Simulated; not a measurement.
# Wurtzite InN: work function of the (10-10) face (one termination) by level of theory

No measured value is used here.

| level (code) | value (eV) |
|---|---|
| PBE | 4.96 |
| PBEsol | 5.04 |
| r²SCAN | 5.01 |

Computed faces are unreconstructed, on slabs about 10 Å thick. The work function is counted from the slab's Fermi level. InN is a semiconductor, and where a thin slab has a gap, the Fermi level's place in it is not a property of the material, so the small differences between levels should not be read as a ranking. Each level is taken at its own relaxed cell. The program's density-functional and Hartree–Fock values are scalar-relativistic unless marked +SOC, with PAW data made under PBE.

The program is a quantum-chemistry and plane-wave code.
